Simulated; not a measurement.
C2H3Cl, SMILES `C[C]Cl` (charge 0, multiplicity 3).

Z-matrix (Å, degrees):
```
C
H 1 1.0915
H 1 1.0977 2 107.82
H 1 1.0977 2 107.82 3 -116.52
C 1 1.4711 2 109.45 4 -121.74
Cl 5 1.6740 1 129.06 2 -180.00
```
Charge 0, spin multiplicity 3.

Give the CASSCF energy and the corrected energy for frozen-core fic-MRCISD+Q@CASSCF(2e,2o)/cc-pVTZ // B3LYP-D3(BJ)/def2-TZVP.


* **CASSCF energy**: -536.9285 Ha
* **corrected energy**: -537.4493 Ha
* **weight of the reference**: 0.873
